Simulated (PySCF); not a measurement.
Species: acetonitrile, C2H3N.
Cartesian coordinates in Å at the GFN2-xTB, normal-mode sample at 300 K level; atoms count from 1:
```xyz
6
C2H3N angstrom
C     -0.510    0.000    0.001
C      0.963   -0.038    0.018
N      2.098    0.054   -0.008
H     -0.783   -0.674   -0.802
H     -0.948   -0.302    0.885
H     -0.776    1.089   -0.207
```

Computed with TDDFT CAM-B3LYP/def2-SVPD, vertical, gas phase, core orbitals frozen in the response in PySCF 2.14.0, density-fitted response routines. The geometry is no minimum: it is one classical normal-mode sample at 300 K about the GFN2-xTB minimum, 0.16 eV above it at that level.

Transition dipole moments from the ground state, in atomic units and in the frame of the coordinates above (overall signs are arbitrary), for the states with f of 0.002 or more among the lowest 5:

```json
{"state": "S2", "E (eV)": "8.290", "μx": "0.080", "μy": "-0.033", "μz": "-0.087"}
{"state": "S4", "E (eV)": "8.894", "μx": "-0.098", "μy": "-0.111", "μz": "0.017"}
{"state": "S5", "E (eV)": "8.995", "μx": "-0.062", "μy": "0.008", "μz": "0.103"}
```

(1) What oscillator strength does each state have?

(2) How is the summed strength of these states shared among x, y and z?

(3) What peak molar absorption coefficient would the strongest computed level give as a lone Gaussian band 0.3 eV wide at half height?

Results:

(1) f = (2/3) ΔE |μ|² with ΔE in hartree (27.2114 eV).

```csv
state,|μ|² (au),|μ| (D),f
S2,0.015,0.31,0.003
S4,0.022,0.38,0.005
S5,0.015,0.31,0.003
```

(2) (2/3) Σ ΔE μα² gives 0.004 for x, 0.003 for y and 0.004 for z, 0.011 in all.

(3) ε(max) = 2.175×10⁸ f / FWHM, with the width in cm⁻¹. S4: 2.175×10⁸ × 0.0048 / 2420 ≈ 430 L mol⁻¹ cm⁻¹.

Run time: the TDDFT CAM-B3LYP/def2-SVPD run behind this (6 atoms in its input) needed 4.7 s of wall time on one thread (processor not recorded).
